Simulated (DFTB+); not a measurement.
**C2H4O− (SMILES C[CH][O-]) at DFTB2-D4**

What is the vertical ionisation energy of C2H4O− at DFTB2-D4? 

Program for the calculation: DFTB+ 25.1.

2 further runs of the same task are left out: 2 set aside as unsound or not needed.

### 1 Starting point

C2H4O− has 7 atoms, charge -1, and is taken as a doublet. SMILES: `C[CH][O-]`. The coordinates come from a GFN2-xTB relaxation.

Bond lengths: C1–C2 1.519 Å, C2–O3 1.311 Å, C1–H4 1.115 Å, C1–H5 1.100 Å, C1–H6 1.093 Å, C2–H7 1.124 Å. Angles: C1–C2–O3 121.0°, C1–C2–H7 111.8°, O3–C2–H7 117.8°, C2–C1–H4 114.7°, C2–C1–H5 110.8°, C2–C1–H6 109.8°, H4–C1–H5 106.3°, H4–C1–H6 106.6°, H5–C1–H6 108.4°.

### 2 Energy and gradient at DFTB2-D4

The input, dftb_in.hsd:

```
# DFTB2 energy and gradient
Geometry = GenFormat {
  7 C
  C O H
     1  1     -0.489130      0.403130     -0.073660
     2  1      0.800230     -0.385170      0.075770
     3  2      1.108100     -0.966800      1.209890
     4  3     -1.398900     -0.219570     -0.239960
     5  3     -0.427090      1.093780     -0.927220
     6  3     -0.671930      0.988150      0.831200
     7  3      1.078710     -0.913510     -0.876030
}

Hamiltonian = DFTB {
  SCC = Yes
  SlaterKosterFiles = Type2FileNames {
    Prefix = "slakos/"
    Separator = ""
    Suffix = ".spl"
    LowerCaseTypeName = Yes
  }
  MaxAngularMomentum = {
    C = "p"
    O = "p"
    H = "s"
  }
  Charge = -1
  SCCTolerance = 1e-08
  MaxSCCIterations = 300
  Filling = Fermi {
    Temperature [Kelvin] = 300
  }
  SpinPolarisation = Colinear {
    UnpairedElectrons = 1
  }
  SpinConstants = {
    ShellResolvedSpin = No
    C = -0.023
    O = -0.028
    H = -0.072
  }
  Dispersion = DftD4 {
    s6 = 1.0
    s8 = 1.2916225
    s9 = 0.0
    a1 = 0.5965326
    a2 = 4.8778602
  }
}

Analysis = {
  PrintForces = Yes
}

Options = {
  WriteResultsTag = Yes
}

ParserOptions = {
  ParserVersion = 14
}
```

Run with:

```
$ dftb+ > dftb.out
```

The log of the run:

```text
|  DFTB+ development version (commit: a23bfb2)

Reading input file 'dftb_in.hsd'
Parser version: 14

--------------------------------------------------------------------------------
Reading SK-files:
./slakos/cc.spl
./slakos/co.spl
./slakos/ch.spl
./slakos/oo.spl
./slakos/oh.spl
./slakos/hh.spl
Done.

Processed input in HSD format written to 'dftb_pin.hsd'

Starting initialization...
--------------------------------------------------------------------------------
WARNING!
-> Dipole printed for a charged system : origin dependent quantity
OpenMP threads:              1
Chosen random seed:          484729220
Current stacksize:           unlimited
Mode:                        Static calculation
Self consistent charges:     Yes
SCC-tolerance:                 0.100000E-07
Max. scc iterations:                    300
Shell resolved Hubbard:      No
Spin polarisation:           Yes
Nr. of up electrons:            10.000000
Nr. of down electrons:           9.000000
Periodic boundaries:         No
Electronic solver:           Relatively robust
Mixer:                       Broyden mixer
Mixing parameter:                  0.200000
Nr. of chrg. vec. in memory:            300
Max. SCC-cycles:                        300
Electronic temperature:              0.950045E-03 H      0.258520E-01 eV
Initial charges:             Set automatically (system chrg:  -0.100E+01)
Included shells:             C:  s, p
                             O:  s, p
                             H:  s
Using DFT-D4 dispersion corrections
Spin coupling constants:     C   1(s)-1(s):  -0.230000E-01
                             C   1(s)-2(p):  -0.230000E-01
                             C   2(p)-1(s):  -0.230000E-01
                             C   2(p)-2(p):  -0.230000E-01
                             O   1(s)-1(s):  -0.280000E-01
                             O   1(s)-2(p):  -0.280000E-01
                             O   2(p)-1(s):  -0.280000E-01
                             O   2(p)-2(p):  -0.280000E-01
                             H   1(s)-1(s):  -0.720000E-01
Extra options:
                             Mulliken analysis
                             Force calculation
Force type                   original

--------------------------------------------------------------------------------

***  Geometry step: 0

 iSCC Total electronic   Diff electronic      SCC error
    1   -0.82589401E+01    0.00000000E+00    0.61179213E+00
    2   -0.82492412E+01   -0.82589401E+01    0.48749127E+00
    3   -0.82762617E+01    0.96989332E-02    0.27049779E+00
    4   -0.82879783E+01   -0.27020478E-01    0.11758575E-01
    5   -0.82880151E+01   -0.11716580E-01    0.60209995E-02
    6   -0.82880251E+01   -0.36862967E-04    0.32162379E-02
    7   -0.82880257E+01   -0.99358544E-05    0.56602401E-03
    8   -0.82880257E+01   -0.66740876E-06    0.35430122E-03
    9   -0.82880257E+01   -0.16851589E-07    0.64968197E-04
   10   -0.82880257E+01   -0.99438751E-08    0.18398010E-04
   11   -0.82880257E+01   -0.33456615E-09    0.10053602E-04
   12   -0.82880257E+01   -0.95097263E-10    0.34137361E-05
   13   -0.82880257E+01   -0.51940674E-11    0.32279016E-06
   14   -0.82880257E+01   -0.22275515E-11    0.14915270E-06
   15   -0.82880257E+01   -0.23092639E-13    0.59338054E-07
   16   -0.82880257E+01   -0.35527137E-14    0.22803652E-08

Total Energy:                       -8.1650996009 H         -222.1837 eV
Extrapolated to 0K:                 -8.1650996009 H         -222.1837 eV
Total Mermin free energy:           -8.1650996009 H         -222.1837 eV
Force related energy:               -8.1650996009 H         -222.1837 eV

--------------------------------------------------------------------------------
--------------------------------------------------------------------------------
SCC                                    +       0.01 ( 84.6%)       0.01 ( 81.2%)
--------------------------------------------------------------------------------
Missing                                +       0.00 ( 15.4%)       0.00 ( 18.8%)
Total                                  =       0.01 (100.0%)       0.02 (100.0%)
--------------------------------------------------------------------------------
```

detailed.out:

```text
Fermi distribution function

Calculation with static geometry

********************************************************************************
 iSCC Total electronic   Diff electronic      SCC error
   16   -0.82880257E+01   -0.35527137E-14    0.22803652E-08
********************************************************************************

 Total charge:    -1.00000000

 Atomic gross charges (e)
 Atom           Charge
    1      -0.14785454
    2      -0.12918204
    3      -0.61773897
    4      -0.01979711
    5      -0.02428141
    6       0.01036180
    7      -0.07150774

Nr. of electrons (up):     10.00000000
Atom populations (up)
 Atom       Population
    1       2.06389991
    2       2.34800797
    3       3.52066948
    4       0.52611887
    5       0.51616327
    6       0.49718624
    7       0.52795425

l-shell populations (up)
 Atom Sh.   l       Population
    1   1   0       0.62101386
    1   2   1       1.44288605
    2   1   0       0.60898567
    2   2   1       1.73902229
    3   1   0       0.89948288
    3   2   1       2.62118660
    4   1   0       0.52611887
    5   1   0       0.51616327
    6   1   0       0.49718624
    7   1   0       0.52795425

Orbital populations (up)
 Atom Sh.   l   m       Population  Label
    1   1   0   0       0.62101386  s
    1   2   1  -1       0.48897715  p_y
    1   2   1   0       0.46066161  p_z
    1   2   1   1       0.49324729  p_x
    2   1   0   0       0.60898567  s
    2   2   1  -1       0.70075412  p_y
    2   2   1   0       0.41486540  p_z
    2   2   1   1       0.62340277  p_x
    3   1   0   0       0.89948288  s
    3   2   1  -1       0.91933647  p_y
    3   2   1   0       0.74333344  p_z
    3   2   1   1       0.95851669  p_x
    4   1   0   0       0.52611887  s
    5   1   0   0       0.51616327  s
    6   1   0   0       0.49718624  s
    7   1   0   0       0.52795425  s

Nr. of electrons (down):      9.00000000
Atom populations (down)
 Atom       Population
    1       2.08395462
    2       1.78117408
    3       3.09706948
    4       0.49367824
    5       0.50811814
    6       0.49245196
    7       0.54355348

l-shell populations (down)
 Atom Sh.   l       Population
    1   1   0       0.62646442
    1   2   1       1.45749021
    2   1   0       0.57033818
    2   2   1       1.21083590
    3   1   0       0.89976055
    3   2   1       2.19730893
    4   1   0       0.49367824
    5   1   0       0.50811814
    6   1   0       0.49245196
    7   1   0       0.54355348

Orbital populations (down)
 Atom Sh.   l   m       Population  Label
    1   1   0   0       0.62646442  s
    1   2   1  -1       0.48841928  p_y
    1   2   1   0       0.46284085  p_z
    1   2   1   1       0.50623008  p_x
    2   1   0   0       0.57033818  s
    2   2   1  -1       0.40445736  p_y
    2   2   1   0       0.40087361  p_z
    2   2   1   1       0.40550493  p_x
    3   1   0   0       0.89976055  s
    3   2   1  -1       0.69720199  p_y
    3   2   1   0       0.74056660  p_z
    3   2   1   1       0.75954034  p_x
    4   1   0   0       0.49367824  s
    5   1   0   0       0.50811814  s
    6   1   0   0       0.49245196  s
    7   1   0   0       0.54355348  s

Spin  up
Fermi level:                         0.3829233121 H           10.4199 eV
Band energy:                        -1.0322287113 H          -28.0884 eV
TS:                                  0.0000000000 H            0.0000 eV
Band free energy (E-TS):            -1.0322287113 H          -28.0884 eV
Extrapolated E(0K):                 -1.0322287113 H          -28.0884 eV
Input / Output electrons (up):     10.0000000000     10.0000000000

Spin  down
Fermi level:                         0.1882685134 H            5.1230 eV
Band energy:                        -1.1333475370 H          -30.8400 eV
TS:                                  0.0000000000 H            0.0000 eV
Band free energy (E-TS):            -1.1333475370 H          -30.8400 eV
Extrapolated E(0K):                 -1.1333475370 H          -30.8400 eV
Input / Output electrons (down):      9.0000000000      9.0000000000

Energy H0:                          -8.4718984732 H         -230.5321 eV
Energy SCC:                          0.1901342090 H            5.1738 eV
Energy SPIN:                        -0.0062614835 H           -0.1704 eV
Total Electronic energy:            -8.2880257477 H         -225.5287 eV
Repulsive energy:                    0.1245814595 H            3.3900 eV
Dispersion energy:                  -0.0016553127 H           -0.0450 eV
Total energy:                       -8.1650996009 H         -222.1837 eV
Extrapolated to 0:                  -8.1650996009 H         -222.1837 eV
Total Mermin free energy:           -8.1650996009 H         -222.1837 eV
Force related energy:               -8.1650996009 H         -222.1837 eV

Non-constrained calculation

SCC converged

Total Forces
    1      0.013044321006     -0.011020077910      0.005069015743
    2     -0.002755999256      0.026572370626     -0.019059314492
    3      0.005571540641     -0.017457336729      0.035670975989
    4     -0.009437589057     -0.001788988612     -0.002152104431
    5     -0.003398894660      0.006834515331     -0.006712331255
    6     -0.005025011185      0.006290079484      0.005021554490
    7      0.002001632512     -0.009430562190     -0.017837796044

Maximal derivative component:        0.356710E-01 au

Warning: dipole moment is not defined absolutely!
Dipole moment:   -1.43922627    1.21080953   -1.22411345 au
Dipole moment:   -3.65814860    3.07757110   -3.11138629 Debye
```

Wall time 0.08 s (1 thread of Intel Xeon Platinum 8259CL at 2.50GHz (Skylake/Cascade Lake), shared host).

(Continued in part 2 of 2.)
